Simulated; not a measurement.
Program: an electronic-structure code.

Input:

```yaml
crystal:
  periodic: [false, false, false]
  atoms:
    - { symbol: C, position_ang: [-1.13774, -0.004824, 0.206889] }
    - { symbol: C, position_ang: [0.297974, -0.098348, -0.242168] }
    - { symbol: O, position_ang: [0.406211, 0.395253, -1.4999] }
    - { symbol: F, position_ang: [0.665683, -1.405028, -0.238085] }
    - { symbol: S, position_ang: [1.478861, 0.804498, 0.842251] }
    - { symbol: H, position_ang: [-1.753455, -0.57548, -0.488394] }
    - { symbol: H, position_ang: [-1.247388, -0.41749, 1.207657] }
    - { symbol: H, position_ang: [-1.459876, 1.033739, 0.207021] }
    - { symbol: H, position_ang: [1.302804, 0.330839, -1.799892] }
    - { symbol: H, position_ang: [1.530025, -0.114459, 1.80762] }
basis:
  gaussian: { orbitals: def2-SVP }
hamiltonian:
  xc: hf
neb:
  order_check: false
  images: 8
  f_tol: 0.05
  max_iterations: 8
  climbing: false
  final_atoms:
    - { symbol: C, position_ang: [-0.98909523, 0.00931336, 0.14901988] }
    - { symbol: C, position_ang: [0.48449779, -0.07854295, -0.18964694] }
    - { symbol: O, position_ang: [0.79015891, 0.50811186, -1.37903227] }
    - { symbol: F, position_ang: [0.79933804, -1.39949987, -0.25566841] }
    - { symbol: S, position_ang: [1.5720419, 0.73876352, 1.01929922] }
    - { symbol: H, position_ang: [-1.56254294, -0.51503795, -0.61935999] }
    - { symbol: H, position_ang: [-1.19463085, -0.46554434, 1.10659238] }
    - { symbol: H, position_ang: [-1.30199226, 1.05005127, 0.18793768] }
    - { symbol: H, position_ang: [0.25917232, 0.13356453, -2.06788904] }
    - { symbol: H, position_ang: [1.22615132, -0.03247945, 2.05174649] }
  initial_path:
    images:
      - { positions_ang: [[-1.13774, -0.004824, 0.206889], [0.297974, -0.098348, -0.242168], [0.406211, 0.395253, -1.4999], [0.665683, -1.405028, -0.238085], [1.478861, 0.804498, 0.842251], [-1.753455, -0.57548, -0.488394], [-1.247388, -0.41749, 1.207657], [-1.459876, 1.033739, 0.207021], [1.302804, 0.330839, -1.799892], [1.530025, -0.114459, 1.80762]] }
      - { positions_ang: [[-1.10821953, -0.00953384, 0.20810921], [0.32085605, -0.07420706, -0.2348328], [0.43256481, 0.44560818, -1.4967367], [0.71686255, -1.3714441, -0.26516129], [1.47321338, 0.80633953, 0.87698145], [-1.73185655, -0.55368218, -0.50422844], [-1.23358482, -0.43791481, 1.19512372], [-1.44907501, 1.03847366, 0.22334779], [1.18911563, 0.21938548, -1.84670681], [1.47322249, -0.11432486, 1.84710289]] }
      - { positions_ang: [[-1.07869905, -0.01424367, 0.20932942], [0.34373811, -0.05006612, -0.22749761], [0.45891862, 0.49596336, -1.49357341], [0.7680421, -1.33786021, -0.29223759], [1.46756575, 0.80818107, 0.9117119], [-1.7102581, -0.53188435, -0.52006289], [-1.21978164, -0.45833962, 1.18259045], [-1.43827403, 1.04320832, 0.23967457], [1.07542726, 0.10793196, -1.89352163], [1.41641998, -0.11419072, 1.88658578]] }
      - { positions_ang: [[-1.04917858, -0.01895351, 0.21054963], [0.36662016, -0.02592518, -0.22016241], [0.48527243, 0.54631853, -1.49041011], [0.81922165, -1.30427631, -0.31931388], [1.46191813, 0.8100226, 0.94644236], [-1.68865966, -0.51008653, -0.53589733], [-1.20597846, -0.47876443, 1.17005717], [-1.42747304, 1.04794297, 0.25600136], [0.96173889, -0.00352157, -1.94033644], [1.35961748, -0.11405658, 1.92606867]] }
      - { positions_ang: [[-1.01965811, -0.02366335, 0.21176983], [0.38950221, -0.00178424, -0.21282722], [0.51162624, 0.59667371, -1.48724682], [0.8704012, -1.27069242, -0.34639017], [1.45627051, 0.81186413, 0.98117281], [-1.66706121, -0.48828871, -0.55173177], [-1.19217528, -0.49918923, 1.1575239], [-1.41667205, 1.05267763, 0.27232814], [0.84805052, -0.11497509, -1.98715126], [1.30281497, -0.11392244, 1.96555156]] }
      - { positions_ang: [[-1.00314202, -0.02209253, 0.20533993], [0.41022708, 0.00041632, -0.20699154], [0.55428712, 0.60921359, -1.47381707], [0.88525176, -1.27007818, -0.34834389], [1.46662394, 0.8045603, 1.00084483], [-1.64584876, -0.48157292, -0.56628355], [-1.18631337, -0.50452861, 1.14629449], [-1.39912942, 1.05449011, 0.27020777], [0.73209144, -0.13689447, -2.01692871], [1.26905122, -0.1048136, 1.99267672]] }
      - { positions_ang: [[-0.99963033, -0.01424106, 0.19125992], [0.42879476, -0.0193235, -0.20265539], [0.61325507, 0.58393815, -1.45012087], [0.86377333, -1.3024336, -0.32517502], [1.49297843, 0.78811111, 1.00545843], [-1.6250223, -0.48993918, -0.57955266], [-1.18839274, -0.49478254, 1.13636897], [-1.37484513, 1.0533804, 0.24964025], [0.61386166, -0.06927972, -2.02966879], [1.25832625, -0.08673006, 2.00744416]] }
      - { positions_ang: [[-0.99611863, -0.00638958, 0.17717991], [0.44736244, -0.03906331, -0.19831924], [0.67222301, 0.55866272, -1.42642467], [0.8422949, -1.33478903, -0.30200615], [1.51933292, 0.77166191, 1.01007202], [-1.60419585, -0.49830544, -0.59282177], [-1.19047211, -0.48503647, 1.12644344], [-1.35056084, 1.05227069, 0.22907273], [0.49563188, -0.00166497, -2.04240887], [1.24760127, -0.06864652, 2.02221161]] }
      - { positions_ang: [[-0.99260693, 0.00146189, 0.1630999], [0.46593012, -0.05880313, -0.19398309], [0.73119096, 0.53338729, -1.40272847], [0.82081647, -1.36714445, -0.27883728], [1.54568741, 0.75521272, 1.01468562], [-1.5833694, -0.50667169, -0.60609088], [-1.19255148, -0.4752904, 1.11651791], [-1.32627655, 1.05116098, 0.2085052], [0.3774021, 0.06594978, -2.05514895], [1.2368763, -0.05056299, 2.03697905]] }
      - { positions_ang: [[-0.98909523, 0.00931336, 0.14901988], [0.48449779, -0.07854295, -0.18964694], [0.79015891, 0.50811186, -1.37903227], [0.79933804, -1.39949987, -0.25566841], [1.5720419, 0.73876352, 1.01929922], [-1.56254294, -0.51503795, -0.61935999], [-1.19463085, -0.46554434, 1.10659238], [-1.30199226, 1.05005127, 0.18793768], [0.25917232, 0.13356453, -2.06788904], [1.22615132, -0.03247945, 2.05174649]] }
  spring: -5.0
```

Run as:

```bash
$ dft run input.yaml --threads 1 --pin off --max-ram 2048MiB --backend cpu --events-out ev --progress --plain --runs-dir out
```

Question: What does the program answer?

Answer: The input was rejected before any iteration.

```
Error: invalid value for `neb.spring`: must be finite and > 0; got -5 eV/Å²
```

Time and hardware: the run behind this (10 atoms in its input) lasted 0.02 s of wall time on one thread of Intel Xeon 6975P-C (Granite Rapids). The host was shared, so the time is rough. The program was a development build.
